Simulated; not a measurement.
Energy landscape of H3 (anion, charge -1), singlet: collinear H-H-H surface. Scanned: first H-H distance and second H-H distance.

Method: RHF/aug-cc-pVTZ.

Energy in eV above the lowest grid point; x is the first H-H distance (Å), y the second H-H distance (Å).

```
|1000012469999|
|2100112458999|
|3211112347899|
|4221122346789|
|5432222334556|
|7543322223334|
|8654332222223|
|9765433222111|
|9976543221110|
|9987654321100|
|9999765431100|
|9999986542110|
|9999998664321|
```
Scale: ten equal steps from 0.0 (start of '0') to 2.4 (end of '9'), in the order '0123456789'; x runs from 0.630 to 2.15, y from 0.630 (bottom) to 2.15 (top).

Values above 2.4 eV are shown as the top step. The grid is unevenly spaced: the columns are x = 0.63, 0.68, 0.73, 0.79, 0.86, 0.93, 1.00, 1.12, 1.20, 1.41, 1.57, 1.78, 2.15; the rows, from the bottom, are y = 0.63, 0.68, 0.74, 0.81, 0.87, 0.94, 1.02, 1.08, 1.22, 1.41, 1.52, 1.74, 2.15.

**Question.** List the wells on the grid and the pass between the two lowest.

**Answer.** Points that lie below all their neighbours on the grid: x = 2.15, y = 0.74 on the edge of the grid (0.000 eV); x = 0.73, y = 2.15 on the edge of the grid (0.006 eV). The lowest path on the grid (diagonal steps allowed) from the first to the second passes x = 1, y = 1.08 at 0.656 eV.
